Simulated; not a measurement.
PBE against FCI for PH3, multiplicity 1. Each level is taken at its own relaxed geometries (where no basis is named, 6-31G* (Cartesian d); correlated levels with the program's default frozen cores; DFT functionals carry a dispersion term only where D3 is named).

The structure compared is the lowest at FCI among those that both levels reach and that pass the checks made (modes over 15 cm⁻¹, clear bonding, no singlet with degenerate open orbitals and, where defined, T1 under 0.022 for singlets or 0.03 for open shells and <S²> within 0.1 of the pure value). Its geometry at PBE:

```xyz
4

P      0.0000     0.0000     0.5941
H      1.1980     0.0000    -0.1980
H     -0.5990     1.0375    -0.1980
H     -0.5990    -1.0375    -0.1980
```
Charge 0, spin multiplicity 1.

```tsv
quantity	HF	PBE	MP2	CCSD(T)	FCI
D3h saddle (trigonal planar; mode on H atoms) above the C3v minimum (kcal/mol)	37.8	34.3	35.4	36.3	___
mean P–H bond (Å)	1.403	1.436	1.415	1.425	___
highest mode (cm⁻¹)	2607	2361	2525	2429	___
harmonic zero-point energy (kcal/mol)	16.43	14.78	15.73	15.16	___
```

Question: Estimate the withheld FCI values from the levels shown.

Answer: 
- D3h saddle (trigonal planar; mode on H atoms) above the C3v minimum (kcal/mol), FCI: 36.2
- mean P–H bond (Å), FCI: 1.426
- highest mode (cm⁻¹), FCI: 2425
- harmonic zero-point energy (kcal/mol), FCI: 15.14

PBE − FCI: D3h saddle (trigonal planar; mode on H atoms) above the C3v minimum (kcal/mol) -1.9; mean P–H bond (Å) +0.010; highest mode (cm⁻¹) -64; harmonic zero-point energy (kcal/mol) -0.36.

Energy differences are electronic, without zero-point terms. The ab initio and DFT runs are restricted. FCI started from a stationary point reached with frozen-core CCSD(T)/6-31G*. Only some starts were tried; other isomers or loose complexes may lie lower. Modes are matched by rank, not by symmetry. 

Full CI is exact within this basis and frozen core, and small bases are far from the limit. Differences are taken before rounding.
FCI: Full CI is exact only within this basis and frozen core, and gives the lowest state of the symmetry of its starting determinant.
Bonds are judged by distance (1.2 times the sum of covalent radii, 1.32 for bridging hydrogen, 1.5 where pieces are held stiffly; atoms across a flat four-ring of two O, N, S or halogen bridges, and doubly bridged s-block atoms, are not joined).
